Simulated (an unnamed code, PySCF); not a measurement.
This unnamed-code input computes a SVWN5/def2-TZVPD energy:

Unnamed-code input:
```yaml
crystal:
  periodic: [false, false, false]
  atoms:
    - {symbol: N, position_ang: [-0.00000000, -0.00000000, -0.63622826]}
    - {symbol: N, position_ang: [0.00000000, 0.00000000, 0.63622826]}
basis:
  gaussian:
    orbitals: def2-TZVPD
hamiltonian:
  xc: {name: SVWN5}
magnetization: {spin_polarized: true, initial_magnetization: 2}
output: {forces: true}
```

Q: Write the same calculation for PySCF and say what it gives.

A: 
```python
from pyscf import gto, scf, dft

mol = gto.M(
    atom='''
    N    -0.00000000   -0.00000000   -0.63622826
    N     0.00000000    0.00000000    0.63622826
    ''',
    basis='def2-tzvpd',
    charge=0,
    spin=2,
    symmetry='D2h',
    verbose=4,
)

mf = dft.UKS(mol, xc='svwn').density_fit(auxbasis='def2-universal-jkfit')
mf.grids.level = 3
mf.conv_tol = 1e-9
mf.max_cycle = 100
mf.max_memory = 1500
mf.kernel()
if not mf.converged:
    mf = mf.newton()
    mf.kernel(mf.make_rdm1())
mf.analyze()
```
It gives -108.43223 Eh, and the unnamed code -108.43220 Eh, a difference of 0.03 mEh, from the treatment of integrals and grids.
